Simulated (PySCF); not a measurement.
Donors bound to Al(H)3. Isolated molecules, 0 K electronic values unless said otherwise. One relaxed conformer stands for each flexible species; it need not be the lowest. Strings in code marks are SMILES.

The numbers are results of B3LYP-D3(BJ)/def2-TZVP // B3LYP-D3(BJ)/def2-SVP in PySCF 2.14.0, not measurements. B3LYP has the VWN-RPA correlation part, as in Gaussian. Excitations are Tamm–Dancoff values on a coarser integration grid. The basis has no diffuse functions, so Rydberg states are missing or too high.

```
species                                    dipole moment (D)  HOMO (eV)  S1 excitation (TDA) (eV)  S1 oscillator strength
-----------------------------------------  -----------------  ---------  ------------------------  ----------------------
free Lewis acid (`[AlH3]`)                              0.00          ?                         –                       –
adduct with NH3 ([Al(H)3(NH3)])                         5.46      -7.23                      5.62                       ?
adduct with pyridine ([Al(H)3(pyridine)])                  –      -6.90                      3.89                   0.046
free base CH3CN (`N#CC`)                                   ?      -9.19                      7.72                   0.000
```

Problem. What belongs in the gaps?

Solution. 
- free Lewis acid (`[AlH3]`), HOMO (eV): -8.39
- adduct with NH3 ([Al(H)3(NH3)]), S1 oscillator strength: 0.003
- free base CH3CN (`N#CC`), dipole moment (D): 4.01
